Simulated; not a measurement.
**UBHLYP/aug-cc-pVDZ run of CH5Si (SMILES C[SiH2])**

Aim: the vertical doublet–quartet gap of CH5Si at UBHLYP/aug-cc-pVDZ, from 2 runs. 

The calculation is run with an electronic-structure code.

50 further runs of the same task are left out: 50 set aside as unsound or not needed.

## Step 1: The system as given

CH5Si: 7 atoms, total charge 0, spin state doublet. As SMILES, `C[SiH2]`. Geometry: relaxed at PBE0-D4/def2-TZVP.

Bond lengths: C1–Si2 1.875 Å, C1–H3 1.094 Å, C1–H4 1.092 Å, C1–H5 1.092 Å, Si2–H6 1.491 Å, Si2–H7 1.490 Å. Angles: C1–Si2–H6 111.8°, C1–Si2–H7 111.8°, Si2–C1–H3 110.5°, Si2–C1–H4 110.8°, Si2–C1–H5 110.8°, H6–Si2–H7 109.5°, H3–C1–H4 108.1°, H3–C1–H5 108.2°, H4–C1–H5 108.3°.

## Step 2: A single-point energy at UBHLYP/aug-cc-pVDZ

Input file in.yaml:

```yaml
crystal:
  periodic: [false, false, false]
  atoms:
    - {symbol: C, position_ang: [-0.122600, -0.803200, 0.095200]}
    - {symbol: Si, position_ang: [0.176200, 1.034800, 0.314000]}
    - {symbol: H, position_ang: [-0.204800, -1.054900, -0.966600]}
    - {symbol: H, position_ang: [0.699200, -1.383300, 0.519500]}
    - {symbol: H, position_ang: [-1.047100, -1.107700, 0.589500]}
    - {symbol: H, position_ang: [-0.951500, 1.846400, -0.225700]}
    - {symbol: H, position_ang: [1.450600, 1.468000, -0.326000]}
basis:
  gaussian:
    orbitals: aug-cc-pVDZ
magnetization:
  spin_polarized: true
  initial_magnetization: 1
hamiltonian:
  xc: {name: BHLYP}
accuracy: high
output: {orbitals: {seedname: orbitals}}
```

Run with:

```bash
$ dft run in.yaml --threads 1 --pin off --max-ram 3480MiB --events-out events.jsonl --progress --plain --runs-dir runs
```

The log of the run:

```text
Warning: RAYON_NUM_THREADS=1 ignored (pool sized by the plan → 1); use --threads N
Functional definition: BHLYP
  name "BHLYP"
  parameter a = 0.5
  exchange = (1 - a)*b88_x + a*exact_x
  correlation = lyp_c
1901 factors; integrals over basis functions are off by at most 3.9e-9 eV
mean field evaluation 1: about -8989.9226 eV, gradient 2.9e1 eV
mean field evaluation 2: about -8990.6807 eV, gradient 2.5e1 eV
mean field evaluation 4: about -8994.0518 eV, gradient 2.2e-1 eV
mean field evaluation 8: about -8994.0519 eV, gradient 7.0e-3 eV
mean field evaluation 16: about -8994.0519 eV, gradient 3.2e-6 eV
mean field -8994.05185799 eV, -330.5253093940 hartree, gradient 4.4e-8 eV, S^2 0.751976; 0 other end points of the search recorded, 0 dependent functions left out
reference -8994.05189247 eV, -330.5253106609 hartree; 13, 12 occupied and 82, 83 virtual orbitals, 1901 factors
Total energy: -8994.05189247 eV, -330.5253106609 hartree
```


## Step 3: The quartet at the same level

Input file run.yaml:

```yaml
basis:
  gaussian: {orbitals: aug-cc-pVDZ}
crystal:
  periodic: [false, false, false]
  atoms:
    - symbol: C
      position_ang: [-0.122600, -0.803200, 0.095200]
    - symbol: Si
      position_ang: [0.176200, 1.034800, 0.314000]
    - symbol: H
      position_ang: [-0.204800, -1.054900, -0.966600]
    - symbol: H
      position_ang: [0.699200, -1.383300, 0.519500]
    - symbol: H
      position_ang: [-1.047100, -1.107700, 0.589500]
    - symbol: H
      position_ang: [-0.951500, 1.846400, -0.225700]
    - symbol: H
      position_ang: [1.450600, 1.468000, -0.326000]
magnetization: {spin_polarized: true, initial_magnetization: 3}
hamiltonian: {xc: {name: BHLYP}}
accuracy: high
output: {orbitals: {seedname: orbitals}}
```

Run with:

```bash
$ dft run run.yaml --threads 1 --pin off --max-ram 3480MiB --events-out events.jsonl --progress --plain --runs-dir runs
```

The log of the run:

```text
Warning: RAYON_NUM_THREADS=1 ignored (pool sized by the plan → 1); use --threads N
Functional definition: BHLYP
  name "BHLYP"
  parameter a = 0.5
  exchange = (1 - a)*b88_x + a*exact_x
  correlation = lyp_c
1901 factors; integrals over basis functions are off by at most 3.9e-9 eV
mean field evaluation 1: about -8978.8058 eV, gradient 3.4e1 eV
mean field evaluation 2: about -8969.5440 eV, gradient 4.6e1 eV
mean field evaluation 4: about -8985.4887 eV, gradient 2.2e0 eV
mean field evaluation 8: about -8985.6897 eV, gradient 2.9e-1 eV
mean field evaluation 16: about -8985.7179 eV, gradient 2.1e-2 eV
mean field evaluation 32: about -8985.7538 eV, gradient 3.1e-1 eV
mean field -8986.10817589 eV, -330.2333844610 hartree, gradient 2.6e-8 eV, S^2 3.756087; 6 other end points of the search recorded, 0 dependent functions left out
reference -8986.10820048 eV, -330.2333853646 hartree; 14, 11 occupied and 81, 84 virtual orbitals, 1901 factors
Total energy: -8986.10820048 eV, -330.2333853646 hartree
```


## Step 4: Outcome

Level: UBHLYP/aug-cc-pVDZ.

```
                                        quantity          value
                           doublet: total energy  -330.52531 Eh
     doublet: HOMO energy (highest over α and β)       -6.79 eV
      doublet: LUMO energy (lowest over α and β)       -1.41 eV
                                   doublet: ⟨S²⟩          0.752
                           quartet: total energy  -330.23339 Eh
     quartet: HOMO energy (highest over α and β)       -2.68 eV
                                   quartet: ⟨S²⟩          3.756
vertical energy of the quartet above the doublet       7.944 eV
```

In words: At this shape the quartet lies 7.94 eV (183 kcal/mol) above the doublet.

Time and hardware: of two timed runs behind this (inputs of 7 atoms), the shorter took 14 s of wall time and the longer 27 s, on one thread of AMD EPYC 7R43 (Zen 3). The hosts were shared, and the program was a development build.
